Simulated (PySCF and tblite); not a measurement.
C₃H₆O₃, numbered as in [CH2:1]1[O:2][CH2:3][O:4][CH2:5][O:6]1.

Search: ETKDG and KDG, MMFF94s, GFN2-xTB, 90 starts; geometries at PBE0-D3(BJ)/def2-SVP. Free energies are B3LYP-D3(BJ)/def2-TZVP single points with GFN2-xTB rigid-rotor and vibrational terms (modes under about 100 cm⁻¹ blended into free rotors). Symmetry numbers and mirror images are counted. Conformers within 3 kcal/mol (GFN2-xTB free energy) were kept, 8 at most. GIAO shieldings: mPW1PW91/pcSseg-2. Shifts are against TMS (¹H), TMS (¹³C) at the same level. Codes: tblite and PySCF.

The 6-ring runs over atoms 1–2–3–4–5–6. Of a mirror pair one member is shown.

| conformer | shape | weight % | dipole D |
| --- | --- | --- | --- |
| 1 | 6-ring chair | 99.8 | 1.83 |
| 2 | 6-ring twist-boat (ring torsions 32, -66, 31, 32, -66, 31°) | 0.2 | 0.70 |

(1) How does the computed dipole moment compare with the measured one in the gas phase?

Answers

(1) Computed: 1.83 D in the leading conformer, 1.83 D as root mean square over the ensemble. Measured: 2.08 D (NIST CCCBDB Release 22 (SRD 101), experimental dipoles), which may belong to one conformer.

Run time: the run behind this (12 atoms in its input) took 2 min (wall time) on one thread of Arm Neoverse V2. The host was shared with other jobs.
